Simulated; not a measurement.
# C₃S₂: geometry and frequencies at several levels

The task, for C₃S₂: geometry and frequencies at several levels.

Program: an electronic-structure code. Level of theory: the levels named in each step. These are calculated values, not measurements.

**1. The starting structure**

Bond lengths: S1–C2 1.556 Å, C2–C3 1.270 Å, C3–C4 1.270 Å, C4–S5 1.556 Å. Angles: S1–C2–C3 180.0°, C2–C3–C4 180.0°, C3–C4–S5 180.0°.

Coordinates:

```xyz
5

S     0.0000    0.0000   -2.8260
C     0.0000    0.0000   -1.2697
C     0.0000    0.0000    0.0000
C     0.0000    0.0000    1.2696
S     0.0000    0.0000    2.8260
```

**2. A rough first relaxation, PBE-D4/def2-SVP**

input.yaml

```yaml
crystal:
  periodic: [false, false, false]
  atoms:
    - { symbol: S, position_ang: [0.0, 0.0, -2.82604] }
    - { symbol: C, position_ang: [0.0, 0.0, -1.26966] }
    - { symbol: C, position_ang: [0.0, 0.0, 0.0] }
    - { symbol: C, position_ang: [0.0, 0.0, 1.26965] }
    - { symbol: S, position_ang: [0.0, 0.0, 2.82605] }
basis:
  gaussian: { orbitals: def2-SVP }
hamiltonian:
  xc: pbe
  dispersion: d4
relax:
  f_tol: 0.03
  max_steps: 200
```

Command:

```console
> dft run input.yaml --threads 2 --pin off --max-ram 5120MiB --backend cpu --events-out ev --progress --plain --runs-dir out
```

What it wrote, shortened:

```text
Warning: RAYON_NUM_THREADS=2 ignored (pool sized by the plan → 2); use --threads N
[...]
Functional definition: PBE
[...]
884 factors; their error is unknown
[...]
mean field -24758.06017267 eV, -909.8419297295 hartree, gradient 8.3e-6 eV, S^2 0.000000; 0 other end points of the search recorded, 0 dependent functions left out
[...]
reference -24758.06019126 eV, -909.8419304130 hartree; 25, 25 occupied and 53, 53 virtual orbitals, 884 factors
relax step   1: F+E_penalty+E_count = -24758.20100365 eV  Δ(F+E_penalty+E_count) = +0.000e0 eV  max|allowed force component| = 9.919e-1 eV/Å  Δτ_max = 0.0000 Å  (29 SCF iters, accepted)
[...]
relax step   3: F+E_penalty+E_count = -24758.25362508 eV  Δ(F+E_penalty+E_count) = -2.699e-3 eV  max|allowed force component| = 7.196e-2 eV/Å  Δτ_max = 0.0081 Å  (32 SCF iters, accepted)
[...]
relax step   4: F+E_penalty+E_count = -24758.25369594 eV  Δ(F+E_penalty+E_count) = -7.086e-5 eV  max|allowed force component| = 7.590e-4 eV/Å  Δτ_max = 0.0010 Å  (21 SCF iters, accepted)
884 factors; their error is unknown
mean field -24758.11467490 eV, -909.8439326498 hartree, gradient 4.4e-5 eV, S^2 0.000000; 1 other end points of the search recorded, 0 dependent functions left out
[...]
reference -24758.11469360 eV, -909.8439333371 hartree; 25, 25 occupied and 53, 53 virtual orbitals, 884 factors
Total energy: -24758.25371465 eV, -909.8490422662 hartree
Atom 0 at     0.000000    -0.000000    -2.863732 Å, force    -0.000000    -0.000000     0.000759 eV/Å
Atom 1 at    -0.000000     0.000000    -1.292182 Å, force    -0.000000     0.000000    -0.000276 eV/Å
Atom 2 at    -0.000000     0.000000     0.000000 Å, force     0.000000    -0.000000    -0.000031 eV/Å
Atom 3 at    -0.000000     0.000000     1.292182 Å, force     0.000000     0.000000     0.000305 eV/Å
Atom 4 at     0.000000    -0.000000     2.863732 Å, force    -0.000000    -0.000000    -0.000757 eV/Å
Dipole moment:     0.000000     0.000000    -0.000000 e Å
```

It took 4.7 s on 2 threads of Arm Neoverse V2, shared host; peak memory 0.14 GiB.

The steps of the relaxation:

```
step  E - E(step 1) (eV)  largest force component (eV/Å)
   1              0.0000                          0.9919
   2             -0.0499                          0.3510
   3             -0.0526                          0.0720
   4             -0.0527                          0.0008
```

Step 1 is the start.

Before: Bond lengths: S1–C2 1.556 Å, C2–C3 1.270 Å, C3–C4 1.270 Å, C4–S5 1.556 Å. Angles: S1–C2–C3 180.0°, C2–C3–C4 180.0°, C3–C4–S5 180.0°.

After: Bond lengths: S1–C2 1.572 Å, C2–C3 1.292 Å, C3–C4 1.292 Å, C4–S5 1.572 Å. Angles: S1–C2–C3 180.0°, C2–C3–C4 180.0°, C3–C4–S5 180.0°.

**3. Relaxation, HF/STO-3G**

input.yaml

```yaml
crystal:
  periodic: [false, false, false]
  atoms:
    - { symbol: S, position_ang: [0.0, 0.0, -2.86373186] }
    - { symbol: C, position_ang: [0.0, 0.0, -1.29218226] }
    - { symbol: C, position_ang: [0.0, 0.0, 2.0e-07] }
    - { symbol: C, position_ang: [0.0, 0.0, 1.29218217] }
    - { symbol: S, position_ang: [0.0, 0.0, 2.86373175] }
basis:
  gaussian: { orbitals: STO-3G }
hamiltonian:
  xc: hf
relax:
  f_tol: 0.002
  max_steps: 150
```

Command:

```console
> dft run input.yaml --threads 2 --pin off --max-ram 5120MiB --backend cpu --events-out ev --progress --plain --runs-dir out
```

What it wrote, shortened:

```text
Warning: RAYON_NUM_THREADS=2 ignored (pool sized by the plan → 2); use --threads N
[...]
Functional definition: HF
[...]
449 factors; integrals over basis functions are off by at most 9.3e-6 eV
[...]
mean field -24447.32568339 eV, -898.4226478720 hartree, gradient 4.9e-5 eV, S^2 0.000000; 0 other end points of the search recorded, 0 dependent functions left out
[...]
reference -24447.32568339 eV, -898.4226478720 hartree; 25, 25 occupied and 8, 8 virtual orbitals, 449 factors
relax step   1: F+E_penalty+E_count = -24447.32568339 eV  Δ(F+E_penalty+E_count) = +0.000e0 eV  max|allowed force component| = 2.214e0 eV/Å  Δτ_max = 0.0000 Å  (29 SCF iters, accepted)
[...]
relax step   3: F+E_penalty+E_count = -24447.48976465 eV  Δ(F+E_penalty+E_count) = -1.138e-2 eV  max|allowed force component| = 4.944e-2 eV/Å  Δτ_max = 0.0089 Å  (27 SCF iters, accepted)
[...]
relax step   4: F+E_penalty+E_count = -24447.48979046 eV  Δ(F+E_penalty+E_count) = -2.581e-5 eV  max|allowed force component| = 6.640e-4 eV/Å  Δτ_max = 0.0005 Å  (28 SCF iters, accepted)
449 factors; integrals over basis functions are off by at most 9.4e-6 eV
[...]
mean field -24447.48979046 eV, -898.4286786956 hartree, gradient 7.6e-5 eV, S^2 0.000000; 1 other end points of the search recorded, 0 dependent functions left out
[...]
reference -24447.48979046 eV, -898.4286786956 hartree; 25, 25 occupied and 8, 8 virtual orbitals, 449 factors
Total energy: -24447.48979046 eV, -898.4286786956 hartree
Atom 0 at     0.000000     0.000000    -2.799206 Å, force    -0.000000     0.000000     0.000664 eV/Å
Atom 1 at    -0.000000    -0.000000    -1.262977 Å, force     0.000000     0.000000    -0.000238 eV/Å
Atom 2 at    -0.000000    -0.000000     0.000000 Å, force    -0.000000    -0.000000    -0.000000 eV/Å
Atom 3 at    -0.000000    -0.000000     1.262977 Å, force     0.000000     0.000000     0.000238 eV/Å
Atom 4 at     0.000000     0.000000     2.799206 Å, force     0.000000    -0.000000    -0.000664 eV/Å
Dipole moment:    -0.000000    -0.000000     0.000000 e Å
```

It took 1.1 s on 2 threads of Arm Neoverse V2, shared host; peak memory 0.078 GiB.

The steps of the relaxation:

```
step  E - E(step 1) (eV)  largest force component (eV/Å)
   1              0.0000                          2.2138
   2             -0.1527                          1.2118
   3             -0.1641                          0.0494
   4             -0.1641                          0.0007
```

Step 1 is the start.

Before: Bond lengths: S1–C2 1.572 Å, C2–C3 1.292 Å, C3–C4 1.292 Å, C4–S5 1.572 Å. Angles: S1–C2–C3 180.0°, C2–C3–C4 180.0°, C3–C4–S5 180.0°.

After: Bond lengths: S1–C2 1.536 Å, C2–C3 1.263 Å, C3–C4 1.263 Å, C4–S5 1.536 Å. Angles: S1–C2–C3 180.0°, C2–C3–C4 180.0°, C3–C4–S5 180.0°.

**4. Frequencies, HF/STO-3G**

input.yaml

```yaml
crystal:
  periodic: [false, false, false]
  atoms:
    - { symbol: S, position_ang: [0.0, 0.0, -2.7992058] }
    - { symbol: C, position_ang: [0.0, 0.0, -1.26297685] }
    - { symbol: C, position_ang: [0.0, 0.0, 1.8e-07] }
    - { symbol: C, position_ang: [0.0, 0.0, 1.26297677] }
    - { symbol: S, position_ang: [0.0, 0.0, 2.7992057] }
basis:
  gaussian: { orbitals: STO-3G }
hamiltonian:
  xc: hf
phonons: {}
```

Command:

```console
> dft run input.yaml --threads 2 --pin off --max-ram 5120MiB --backend cpu --events-out ev --progress --plain --runs-dir out
```

What it wrote, shortened:

```text
Warning: RAYON_NUM_THREADS=2 ignored (pool sized by the plan → 2); use --threads N
[...]
[... 1 set-up line as earlier in the session ...]
[...]
449 factors; integrals over basis functions are off by at most 9.6e-6 eV
[...]
mean field -24447.48978992 eV, -898.4286786758 hartree, gradient 3.9e-5 eV, S^2 0.000000; 0 other end points of the search recorded, 0 dependent functions left out
[...]
reference -24447.48978992 eV, -898.4286786758 hartree; 25, 25 occupied and 8, 8 virtual orbitals, 449 factors
[...]
449 factors; integrals over basis functions are off by at most 9.6e-6 eV
[...]
mean field -24447.48978430 eV, -898.4286784692 hartree, gradient 1.4e-6 eV, S^2 0.000000; 0 other end points of the search recorded, 0 dependent functions left out
[...]
reference -24447.48978430 eV, -898.4286784692 hartree; 25, 25 occupied and 8, 8 virtual orbitals, 449 factors
[...]
449 factors; integrals over basis functions are off by at most 9.6e-6 eV
[...]
449 factors; integrals over basis functions are off by at most 9.6e-6 eV
mean field -24447.48926745 eV, -898.4286594752 hartree, gradient 1.2e-6 eV, S^2 0.000000; 0 other end points of the search recorded, 0 dependent functions left out
[...]
reference -24447.48926745 eV, -898.4286594752 hartree; 25, 25 occupied and 8, 8 virtual orbitals, 449 factors
Total energy: -24447.48978992 eV, -898.4286786758 hartree
Atom 0 at     0.000000     0.000000    -2.799206 Å, force    -0.000000     0.000000     0.000652 eV/Å
Atom 1 at     0.000000     0.000000    -1.262977 Å, force     0.000000    -0.000000    -0.000228 eV/Å
Atom 2 at     0.000000     0.000000     0.000000 Å, force    -0.000000     0.000000    -0.000000 eV/Å
Atom 3 at     0.000000     0.000000     1.262977 Å, force     0.000000    -0.000000     0.000228 eV/Å
Atom 4 at     0.000000     0.000000     2.799206 Å, force     0.000000     0.000000    -0.000652 eV/Å
Dipole moment:    -0.000000     0.000000    -0.000000 e Å
Vibrations: 120.99 120.99 479.36 479.36 573.02 634.48 634.48 1214.50 2054.36 2412.20 cm⁻¹, zero-point energy 0.540803 eV
```

Wall time 3.4 s (2 threads of Arm Neoverse V2, shared host); peak memory 0.078 GiB.

Harmonic frequencies (cm⁻¹; negative: imaginary): 121, 121, 479, 479, 573, 634, 634, 1215, 2054, 2412.

**5. Relaxation, HF/6-31G***

input.yaml

```yaml
crystal:
  periodic: [false, false, false]
  atoms:
    - { symbol: S, position_ang: [0.0, 0.0, -2.86373186] }
    - { symbol: C, position_ang: [0.0, 0.0, -1.29218226] }
    - { symbol: C, position_ang: [0.0, 0.0, 2.0e-07] }
    - { symbol: C, position_ang: [0.0, 0.0, 1.29218217] }
    - { symbol: S, position_ang: [0.0, 0.0, 2.86373175] }
basis:
  gaussian: { orbitals: "6-31G*" }
hamiltonian:
  xc: hf
relax:
  f_tol: 0.002
  max_steps: 150
```

Command:

```console
> dft run input.yaml --threads 2 --pin off --max-ram 5120MiB --backend cpu --events-out ev --progress --plain --runs-dir out
```

What it wrote, shortened:

```text
Warning: RAYON_NUM_THREADS=2 ignored (pool sized by the plan → 2); use --threads N
[...]
[... 1 set-up line as earlier in the session ...]
[...]
833 factors; integrals over basis functions are off by at most 4.0e-4 eV
[...]
mean field -24722.54714815 eV, -908.5368501502 hartree, gradient 9.4e-6 eV, S^2 0.000000; 0 other end points of the search recorded, 0 dependent functions left out
[...]
reference -24722.54714815 eV, -908.5368501502 hartree; 25, 25 occupied and 58, 58 virtual orbitals, 833 factors
relax step   1: F+E_penalty+E_count = -24722.54714815 eV  Δ(F+E_penalty+E_count) = +0.000e0 eV  max|allowed force component| = 1.369e0 eV/Å  Δτ_max = 0.0000 Å  (58 SCF iters, accepted)
[...]
relax step   3: F+E_penalty+E_count = -24722.64306803 eV  Δ(F+E_penalty+E_count) = -5.443e-3 eV  max|allowed force component| = 9.974e-2 eV/Å  Δτ_max = 0.0091 Å  (34 SCF iters, accepted)
[...]
relax step   4: F+E_penalty+E_count = -24722.64314880 eV  Δ(F+E_penalty+E_count) = -8.077e-5 eV  max|allowed force component| = 1.756e-3 eV/Å  Δτ_max = 0.0005 Å  (49 SCF iters, accepted)
833 factors; integrals over basis functions are off by at most 4.6e-4 eV
mean field -24722.64314880 eV, -908.5403781090 hartree, gradient 1.8e-5 eV, S^2 0.000000; 1 other end points of the search recorded, 0 dependent functions left out
[...]
reference -24722.64314880 eV, -908.5403781090 hartree; 25, 25 occupied and 58, 58 virtual orbitals, 833 factors
Total energy: -24722.64314880 eV, -908.5403781090 hartree
Atom 0 at     0.000000    -0.000000    -2.812834 Å, force    -0.000000     0.000000    -0.000801 eV/Å
Atom 1 at    -0.000000     0.000000    -1.265604 Å, force     0.000000    -0.000000     0.001756 eV/Å
Atom 2 at    -0.000000     0.000000     0.000000 Å, force    -0.000000     0.000000    -0.000000 eV/Å
Atom 3 at    -0.000000     0.000000     1.265604 Å, force     0.000000     0.000000    -0.001756 eV/Å
Atom 4 at     0.000000    -0.000000     2.812834 Å, force    -0.000000    -0.000000     0.000801 eV/Å
Dipole moment:     0.000000    -0.000000     0.000000 e Å
```

It took 4 s on 2 threads of Arm Neoverse V2, shared host; peak memory 0.15 GiB.

Step by step:

```
step  E - E(step 1) (eV)  largest force component (eV/Å)
   1              0.0000                          1.3687
   2             -0.0905                          0.5511
   3             -0.0959                          0.0997
   4             -0.0960                          0.0018
```

Step 1 is the start.

Before: Bond lengths: S1–C2 1.572 Å, C2–C3 1.292 Å, C3–C4 1.292 Å, C4–S5 1.572 Å. Angles: S1–C2–C3 180.0°, C2–C3–C4 180.0°, C3–C4–S5 180.0°.

After: Bond lengths: S1–C2 1.547 Å, C2–C3 1.266 Å, C3–C4 1.266 Å, C4–S5 1.547 Å. Angles: S1–C2–C3 180.0°, C2–C3–C4 180.0°, C3–C4–S5 180.0°.

[end of part 1 of 2]
